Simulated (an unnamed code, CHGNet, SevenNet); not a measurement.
Equilibrium lattice constant a of SrMoO₄ (I4₁/a, No. 88) at several levels of theory

No measured value is used here.

| level (code) | value (Å) |
|---|---|
| CHGNet-r²SCAN | 5.418 |
| SevenNet-0 | 5.482 |
| SevenNet-l3i5 | 5.487 |
| PBEsol (unnamed code) | 5.382 |
| r²SCAN (unnamed code) | ___ |

Q: Complete the blanks.

A: 
- r²SCAN (unnamed code), value (Å): 5.411

Cutoffs differ between the levels. The unnamed code's density-functional and Hartree–Fock values are scalar-relativistic unless marked +SOC, with PAW data made under PBE.

Machine-learned potentials (CHGNet-r²SCAN, SevenNet-0, SevenNet-l3i5) are trained on DFT data: a solid inside that data is no test of them.
